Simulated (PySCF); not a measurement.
**Exact mass, isotope pattern and composition**

Species: `[CH2]/C=C\C1CC1` [radical].

Calculated for natural abundance.

**Question.** What are the average molar mass and the monoisotopic mass?

**Answer.** For C6H9, with standard atomic weights, 6 × 12.011 + 9 × 1.008 = 81.138 g/mol. From the most abundant isotopes (12C, 1H), 6 × 12.000000 + 9 × 1.007825 = 81.0704 u.

**Question.** What cluster does the singly charged cation M+ show when like nominal masses merge?

**Answer.** 
| nominal mass | m/z (centroid) | relative intensity |
| --- | --- | --- |
| 81 | 81.0699 | 100.0 |
| 82 | 82.0733 | 6.6 |
| 83 | 83.0767 | 0.2 |

Cut off at 0.1 %. One electron mass, 0.00055 u, is taken off. Abundances used (%; other tables differ somewhat): 12C 98.93, 13C 1.07; 1H 99.9885, 2H 0.0115.

**Question.** What resolving power m/Δm just matches the spacing of the species with one 13C and with one 2H?

**Answer.** They lie 0.00292 u apart at mass 82.07, so m/Δm is about 28000.

**Question.** Protons, neutrons, electrons, and exact less nominal mass of the monoisotopic species?

**Answer.** 45 protons, 36 neutrons and 45 electrons; 81.0704 − 81 = +0.0704 u.

**Question.** What is the composition by mass?

**Answer.** C 88.82 %, H 11.18 %.

The calculation behind this (15 atoms in its input) took 32 s (wall time) on one thread of AMD EPYC 7B13, with a peak memory of 0.87 GiB. The host was shared with other jobs.
